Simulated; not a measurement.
# Telling isomers of CH4BO apart by their spectra

These gas-phase data were calculated for one isomer of CH4BO at B3LYP-D3(BJ)/def2-SVP (harmonic, unscaled wavenumbers; equilibrium rotational constants with average atomic masses):

| Item | Value |
| --- | --- |
| rotational constants | 51.56, 9.421, 7.966 GHz |
| all wavenumbers above 1500 cm⁻¹ | 3819, 3208, 3107, 2600 |

Candidates:

(1) `C[B]O`, a doublet
(2) `[CH2]BO`, a doublet

Problem. Which structure fits?

Solution. Candidate (2). The band at 2600 cm⁻¹ lies where the B–H stretch is expected; (1) has no mode between 2350 and 2900 cm⁻¹.

The same quantities for all candidates:

```
     rotational constants (GHz)  wavenumbers above 1500 cm⁻¹  E above the lowest, B3LYP-D3(BJ)/def2-SVP (kcal/mol)
(1)         66.61, 8.453, 7.867       3623, 3106, 3080, 2976                                                   7.0
(2)         51.56, 9.421, 7.966       3819, 3208, 3107, 2600                                                   0.0
```

Each candidate is one conformer. Open shells are spin-unrestricted. Programs: an electronic-structure code.

Time and hardware: 4 timed runs behind this (inputs of 7 atoms) took 49 s to 2.6 min of wall time each, on one thread of AMD EPYC (Zen 3). Launch command: `dft run input.yaml --threads 1 --pin off --max-ram 2610MiB --events-out events.jsonl --progress --plain --runs-dir runs`. The hosts were shared, so the times are rough. The program was a development build.
